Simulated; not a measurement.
B(H2S)H3 (BH₅S). Charge 0, multiplicity 1. Geometry relaxed at B3LYP-D4/def2-TZVP.

```
atom   x (Å)   y (Å)   z (Å)
  B1   0.486   0.031   0.740
  S2  -0.234  -0.395  -1.110
  H3  -1.536  -0.652  -0.884
  H4  -0.497   0.820  -1.627
  H5   0.493  -1.073   1.217
  H6  -0.284   0.815   1.217
  H7   1.572   0.454   0.446
```

**Question.** Estimate the harmonic wavenumbers at RKS B3LYP-D4/def2-TZVP (unscaled). Is this a minimum?

**Answer.** 230, 359, 484, 544, 861, 929, 1114, 1164, 1170, 1219, 2474, 2547, 2575, 2652, 2663 cm⁻¹. Yes, no mode is imaginary beyond noise. Zero-point energy 125.5 kJ/mol. Run time 15 s (4 threads of Arm Neoverse V2 on a shared host).
